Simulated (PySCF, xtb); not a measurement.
Bonds broken one at a time in the series SiF3-X. Isolated molecules, 0 K electronic values unless said otherwise. One relaxed conformer stands for each flexible species; it need not be the lowest. Strings in code marks are SMILES.

Quantity: homolytic bond dissociation enthalpy at 298 K (no spin–orbit term), in kcal/mol. Enthalpy corrections at 298 K come from GFN2-xTB frequencies (xtb).

A: F–Si bond of `F[Si](F)(F)[SeH]`, giving `F[Si](F)[SeH]` (F–Si–Se–H torsion 62°) and `[F]`
B: O–Si bond of `O[Si](F)(F)F`, giving `F[Si](F)F` and `[OH]`
C: Si–F bond of `B[Si](F)(F)F`, giving `B[Si](F)F` and `[F]`
D: B–Si bond of `B[Si](F)(F)F`, giving `F[Si](F)F` and `[BH2]`
E: Si–F bond of `C[Si](F)(F)F`, giving `C[Si](F)F` and `[F]`

Question: Put the candidates in order of homolytic bond dissociation enthalpy at 298 K (no spin–orbit term), lowest first, for r2SCAN-D4/def2-TZVP (PySCF).

Answer: D (87.2 kcal/mol), B (134.2 kcal/mol), C (143.7 kcal/mol), A (154.9 kcal/mol), E (161.4 kcal/mol)
